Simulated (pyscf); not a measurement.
HO–Ge:–F [singlet] + hydrogen (H₂) → F–GeH: [singlet] + water (H₂O), a four-centre exchange (singlet surface; Ge–O, H–H broken, Ge–H, H–O formed). Optimised with ωB97X-D3(BJ)/def2-SVP in PySCF. Energies in eV from the separated reactants.

Small-basis levels: PySCF, no dispersion term, spherical d functions. 

### Question
In single points BP86/6-31G*+LANL2DZ puts the saddle at 1.42 eV and the reaction energy at +1.43 eV. Should these be trusted to within a few kcal/mol? Compare with ωB97M-D3(BJ)/def2-TZVP.

### Answer
ωB97M-D3(BJ)/def2-TZVP gives ΔE‡ = 1.41 eV and ΔE = +1.15 eV. BP86/6-31G*+LANL2DZ lies 0.01 eV over it in the barrier and 0.27 eV over it in the reaction energy, so on this step it does not hold to within 0.13 eV. At BP86/6-31G*+LANL2DZ this geometry lies under one side, so its ΔE‡ may be no barrier of that level. ωB97M-D3(BJ)/def2-TZVP has limits of its own. On the product side the descent ends in an adduct with a Ge–O contact, 0.71 eV under the separated species and 0.93 eV under the saddle at ωB97X-D3(BJ)/def2-TZVP. What is counted as broken (Ge–O) persists as a longer contact in the product adduct; parting that adduct is a step of its own. At the saddle there is also a short Ge–H contact that neither side keeps. This is the saddle that the search found; another between the same sides may lie lower. In the def2 sets elements up to Kr have no core potential.
